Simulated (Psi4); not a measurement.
# One shape, several levels: doublet [C5H6]+

We compute a comparison of 3 runs (UHF/STO-3G, UB3LYP/6-31G*) of doublet [C5H6]+. 

The calculation is run with Psi4 1.11.

### Step 1. The system as given

The species is [C5H6]+ (11 atoms), meant as a doublet with charge +1. SMILES of the parent species: `C#C/C=C/C`. The coordinates come from a PBE0-D4/def2-TZVP relaxation. That shape belongs to the parent species and isn't relaxed for this state.

Bond lengths: C1–C2 1.204 Å, C2–C3 1.417 Å, C3–C4 1.335 Å, C4–C5 1.485 Å, C1–H6 1.064 Å, C3–H7 1.088 Å, C4–H8 1.087 Å, C5–H9 1.091 Å, C5–H10 1.095 Å, C5–H11 1.095 Å. Some angles: C1–C2–C3 178.4°, C2–C3–C4 124.1°, C3–C4–C5 124.4°, C2–C1–H6 179.5°, C2–C3–H7 116.4°, C4–C3–H7 119.5°, C3–C4–H8 118.4°, C5–C4–H8 117.2°, C4–C5–H9 111.7°, C4–C5–H10 110.9°.

### Step 2. Energy and forces at UHF/STO-3G (run 1)

The input, c5h6.py:

```python
import psi4

psi4.set_memory(1600000000)
psi4.set_num_threads(1)
psi4.set_output_file('run.log', False)

mol = psi4.geometry("""
1 2
C     -2.86595864     3.21366825     3.78625526
C     -1.39669658     2.16127977     2.40543238
C      0.38588207     0.96565005     0.80540127
C     -0.17555556    -0.91292669    -0.78215764
C      1.68128933    -2.17526374    -2.46533670
H     -4.17723960     4.13415384     5.00097122
H      2.31907190     1.65766776     0.91424950
H     -2.11838299    -1.57603159    -0.86171511
H      3.57101546    -1.37855521    -2.24764025
H      1.12174143    -1.99403901    -4.44898222
H      1.77861023    -4.20331782    -2.06736038
units au
symmetry c1
no_reorient
no_com
""")

psi4.set_options({
    'basis': 'STO-3G',
    'reference': 'uhf',
    'puream': True,
    'e_convergence': 1e-09,
    'd_convergence': 1e-08,
    'scf_type': 'pk',
    'maxiter': 200,
})

E, wfn = psi4.gradient('scf', molecule=mol, return_wfn=True)
psi4.oeprop(wfn, 'LOWDIN_CHARGES', 'MAYER_INDICES', 'DIPOLE', title='SCF')
print('gradient / Eh bohr^-1')
print(E.np.round(6))
print(f'energy = {wfn.energy():.10f} Eh')
```

Launch:

```
$ python c5h6.py
```

run.log:

```text
[...]
  Running in c1 symmetry.
[...]
  Nuclear repulsion =  138.745127931313164
[...]
  Multiplicity = 2
[...]
  Nalpha       = 18
  Nbeta        = 17
[...]
    Number of basis functions: 31
[...]
   @UHF iter   1:  -190.10408728012720   -3.38951e+00   7.62768e-03 DIIS/ADIIS
[...]
   @UHF iter  22:  -190.15639400522485   -6.82121e-13   7.52547e-09 DIIS
[...]
   @S^2 Observed:                9.506006602E-01
[...]
  @UHF Final Energy:  -190.15639400522485
   => Energetics <=
    Nuclear Repulsion Energy =            138.7451279313131636
    One-Electron Energy =                -522.2743940022187417
    Two-Electron Energy =                 193.3728720656807241
    Total Energy =                       -190.1563940052248540
  UHF NO Occupations:
  HONO-2 :   16  A 1.9571275
  HONO-1 :   17  A 1.9454041
[...]
  -Total Gradient:
     Atom            X                  Y                   Z
    ------   -----------------  -----------------  -----------------
       1        0.016946040084    -0.011579371742    -0.015401954933
       2       -0.044581792222     0.034619386560     0.044380745653
       3       -0.004696562112    -0.087806268950    -0.080136453445
       4        0.032656179787     0.065190156208     0.051485617182
       5       -0.028018359470     0.009298897484     0.016343053524
       6        0.010956113346    -0.007910966719    -0.010357700355
       7       -0.006125196072    -0.002396122392    -0.000537232258
       8        0.009264852111     0.003952306535     0.001102006926
       9        0.004596822878     0.000780393690    -0.000555156800
      10        0.004342074872    -0.001517109598    -0.003759187294
      11        0.004659826798    -0.002631301074    -0.002563738198
[...]
 Multipole Moments:
 ------------------------------------------------------------------------------------
     Multipole            Electronic (a.u.)      Nuclear  (a.u.)        Total (a.u.)
 ------------------------------------------------------------------------------------
 L = 1.  Multiply by 2.5417464519 to convert [e a0] to [Debye]
 Dipole X            :         11.0729948          -11.7314199           -0.6584251
 Dipole Y            :        -15.5799456           16.1543238            0.5743782
 Dipole Z            :        -18.0570575           18.7870902            0.7300326
 Magnitude           :                                                    1.1385875
[...]
```

On the terminal:

```text
gradient / Eh bohr^-1
[[ 0.016946 -0.011579 -0.015402]
 [-0.044582  0.034619  0.044381]
 [-0.004697 -0.087806 -0.080136]
 [ 0.032656  0.06519   0.051486]
 [-0.028018  0.009299  0.016343]
 [ 0.010956 -0.007911 -0.010358]
 [-0.006125 -0.002396 -0.000537]
 [ 0.009265  0.003952  0.001102]
 [ 0.004597  0.00078  -0.000555]
 [ 0.004342 -0.001517 -0.003759]
 [ 0.00466  -0.002631 -0.002564]]
energy = -190.1563940052 Eh
```

Wall time 1.8 s (1 thread of Intel Xeon Platinum 8375C at 2.90GHz (Ice Lake), shared host); peak memory 0.18 GiB.

### Step 3. The energy at UB3LYP/6-31G(d) (spherical functions) (run 2)

The input, job.in:

```
memory 1.6 GB

molecule mol {
  1 2
  C     -1.516600     1.700600     2.003600
  C     -0.739100     1.143700     1.272900
  C      0.204200     0.511000     0.426200
  C     -0.092900    -0.483100    -0.413900
  C      0.889700    -1.151100    -1.304600
  H     -2.210500     2.187700     2.646400
  H      1.227200     0.877200     0.483800
  H     -1.121000    -0.834000    -0.456000
  H      1.889700    -0.729500    -1.189400
  H      0.593600    -1.055200    -2.354300
  H      0.941200    -2.224300    -1.094000
  symmetry c1
  no_reorient
  no_com
}

set {
  reference            uks
  puream               true
  e_convergence        1e-09
  d_convergence        1e-08
  scf_type             pk
  dft_radial_points    99
  dft_spherical_points 590
  maxiter              200
}

energy_value, wavefunction = energy("b3lyp/6-31G*", return_wfn=True)
oeprop(wavefunction, "WIBERG_LOWDIN_INDICES", "LOWDIN_CHARGES", "QUADRUPOLE", title="B3LYP")
```

Launch:

```
$ psi4 -n 1 job.in job.out
```

job.out:

```text
[...]
  Running in c1 symmetry.
[...]
  Nuclear repulsion =  138.745127842496515
[...]
  Multiplicity = 2
[...]
  Nalpha       = 18
  Nbeta        = 17
[...]
    Number of basis functions: 82
[...]
   @UKS iter   1:  -193.54713567056186   -2.51519e-01   7.03128e-03 DIIS/ADIIS
[...]
   @UKS iter  16:  -193.73434440929964   -2.33058e-12   8.98550e-09 DIIS
[...]
   @S^2 Observed:                7.604002319E-01
[...]
    Orbital Energies [Eh]
    ---------------------
    Alpha Occupied:
       1A    -10.460534     2A    -10.456355     3A    -10.446262
       4A    -10.438362     5A    -10.374562     6A     -1.068073
       7A     -1.002662     8A     -0.923855     9A     -0.818324
      10A     -0.765709    11A     -0.729596    12A     -0.670282
      13A     -0.629653    14A     -0.603985    15A     -0.576366
      16A     -0.574196    17A     -0.517284    18A     -0.493375
    Alpha Virtual:
      19A     -0.268218    20A     -0.179005    21A     -0.113725
      22A     -0.074309    23A     -0.062549    24A     -0.051638
      25A     -0.021362    26A     -0.004845    27A     -0.004695
[...]
  @UKS Final Energy:  -193.73434440929964
   => Energetics <=
    Nuclear Repulsion Energy =            138.7451278424965153
    One-Electron Energy =                -525.5995410627242563
    Two-Electron Energy =                 216.5912397193856123
    DFT Exchange-Correlation Energy =     -23.4711709084575091
    Empirical Dispersion Energy =           0.0000000000000000
    VV10 Nonlocal Energy =                  0.0000000000000000
    Total Energy =                       -193.7343444092996378
[...]
 Multipole Moments:
 ------------------------------------------------------------------------------------
     Multipole            Electronic (a.u.)      Nuclear  (a.u.)        Total (a.u.)
 ------------------------------------------------------------------------------------
 L = 1.  Multiply by 2.5417464519 to convert [e a0] to [Debye]
 Dipole X            :         11.0762217          -11.7314198           -0.6551981
 Dipole Y            :        -15.5799039           16.1543238            0.5744199
 Dipole Z            :        -18.0580015           18.7870902            0.7290887
 Magnitude           :                                                    1.1361396
 L = 2.  Multiply by 1.3450342976 to convert [e a0^2] to [Debye ang]
 Quadrupole XX       :       -137.3481395          123.5145142          -13.8336253
 Quadrupole XY       :        111.7074717         -116.8416262           -5.1341546
[...]
```

Wall time 41 s (1 thread of Intel Xeon Platinum 8375C at 2.90GHz (Ice Lake), shared host); peak memory 0.93 GiB.

### Step 4. Energy and forces at UB3LYP/6-31G(d) (Cartesian functions) (run 3)

The input, c5h6.py:

```python
import psi4

psi4.set_memory('1600 MB')
psi4.set_num_threads(1)
psi4.set_output_file('output.dat', False)

geom = psi4.geometry("""
1 2
C     -2.86595864     3.21366825     3.78625526
C     -1.39669658     2.16127977     2.40543238
C      0.38588207     0.96565005     0.80540127
C     -0.17555556    -0.91292669    -0.78215764
C      1.68128933    -2.17526374    -2.46533670
H     -4.17723960     4.13415384     5.00097122
H      2.31907190     1.65766776     0.91424950
H     -2.11838299    -1.57603159    -0.86171511
H      3.57101546    -1.37855521    -2.24764025
H      1.12174143    -1.99403901    -4.44898222
H      1.77861023    -4.20331782    -2.06736038
units au
symmetry c1
no_reorient
no_com
""")

psi4.set_options({
    'reference': 'uks',
    'puream': False,
    'e_convergence': 1e-09,
    'd_convergence': 1e-08,
    'scf_type': 'pk',
    'dft_radial_points': 99,
    'dft_spherical_points': 590,
    'maxiter': 200,
})

result, w = psi4.gradient('b3lyp/6-31G*', return_wfn=True)
psi4.oeprop(w, 'LOWDIN_CHARGES', 'MAYER_INDICES', 'DIPOLE', title='B3LYP')
print('gradient / Eh bohr^-1')
print(result.np.round(6))
print(f'energy = {w.energy():.10f} Eh')
```

Launch:

```
$ python c5h6.py
```

output.dat:

```text
[...]
  Running in c1 symmetry.
[...]
  Nuclear repulsion =  138.745127931313164
[...]
  Multiplicity = 2
[...]
  Nalpha       = 18
  Nbeta        = 17
[...]
    Number of basis functions: 87
[...]
   @UKS iter   1:  -193.54938171431999   -2.51710e-01   6.82974e-03 DIIS/ADIIS
[...]
   @UKS iter  16:  -193.73848555437610   -2.33058e-12   9.68690e-09 DIIS
[...]
   @S^2 Observed:                7.604023428E-01
[...]
  @UKS Final Energy:  -193.73848555437610
   => Energetics <=
    Nuclear Repulsion Energy =            138.7451279313131636
    One-Electron Energy =                -525.5668481008738127
    Two-Electron Energy =                 216.5214838061779119
    DFT Exchange-Correlation Energy =     -23.4382491909933606
    Empirical Dispersion Energy =           0.0000000000000000
    VV10 Nonlocal Energy =                  0.0000000000000000
    Total Energy =                       -193.7384855543760978
[...]
  -Total Gradient:
     Atom            X                  Y                   Z
    ------   -----------------  -----------------  -----------------
       1        0.029672678275    -0.021056939600    -0.027697412538
       2       -0.050237098082     0.038201625199     0.049262799171
       3       -0.002173597863    -0.059549007535    -0.054625958297
       4        0.014095111687     0.052792730442     0.045105477962
       5       -0.003945333141    -0.012514155066    -0.010529762491
       6        0.004849704755    -0.003548400807    -0.004630318120
       7       -0.001502813504    -0.001656404114    -0.001124593025
       8        0.002354171028     0.001301569092     0.000549121188
       9       -0.001537435431    -0.000191199906     0.000238449624
      10        0.004703267856     0.001475668583     0.003489335762
      11        0.003721714047     0.004743975218    -0.000037740215
[...]
 Multipole Moments:
 ------------------------------------------------------------------------------------
     Multipole            Electronic (a.u.)      Nuclear  (a.u.)        Total (a.u.)
 ------------------------------------------------------------------------------------
 L = 1.  Multiply by 2.5417464519 to convert [e a0] to [Debye]
 Dipole X            :         11.0769970          -11.7314199           -0.6544229
 Dipole Y            :        -15.5805557           16.1543238            0.5737681
 Dipole Z            :        -18.0588198           18.7870902            0.7282704
 Magnitude           :                                                    1.1348378
[...]
```

On the terminal:

```text
gradient / Eh bohr^-1
[[ 2.9673e-02 -2.1057e-02 -2.7697e-02]
 [-5.0237e-02  3.8202e-02  4.9263e-02]
 [-2.1740e-03 -5.9549e-02 -5.4626e-02]
 [ 1.4095e-02  5.2793e-02  4.5105e-02]
 [-3.9450e-03 -1.2514e-02 -1.0530e-02]
 [ 4.8500e-03 -3.5480e-03 -4.6300e-03]
 [-1.5030e-03 -1.6560e-03 -1.1250e-03]
 [ 2.3540e-03  1.3020e-03  5.4900e-04]
 [-1.5370e-03 -1.9100e-04  2.3800e-04]
 [ 4.7030e-03  1.4760e-03  3.4890e-03]
 [ 3.7220e-03  4.7440e-03 -3.8000e-05]]
energy = -193.7384855544 Eh
```

Run time: 50 s. Hardware: 1 thread of Intel Xeon Platinum 8375C at 2.90GHz (Ice Lake), shared host; peak memory 0.97 GiB.

### Step 5. Overview of the runs

```csv
run,level,task,integration grid,energy (Eh),HOMO energy (eV),LUMO energy (eV),⟨S²⟩,wall time
1,UHF/STO-3G,gradient,–,-190.156394,-16.15,-5.42,0.951,1.8 s
2,UB3LYP/6-31G* (spherical functions),energy,99 radial × 590 angular,-193.734344,-13.43,-10.94,0.760,41 s
3,UB3LYP/6-31G* (Cartesian functions),gradient,99 radial × 590 angular,-193.738486,-13.43,-10.94,0.760,50 s
```

### Step 6. Results

| quantity | value |
| --- | --- |
| run 3: total energy | -193.73849 Eh |
| run 3: HOMO energy (highest over α and β) | -13.43 eV |
| run 3: LUMO energy (lowest over α and β) | -10.94 eV |
| run 3: ⟨S²⟩ | 0.760 |
| run 3: largest force on an atom | 4.157 eV/Å |

In words: In run 1 the basis is minimal, so the values are rough. Spin contamination of the reference: run 1 ⟨S²⟩ = 0.95. All runs together took 93 s, the longest 50 s.
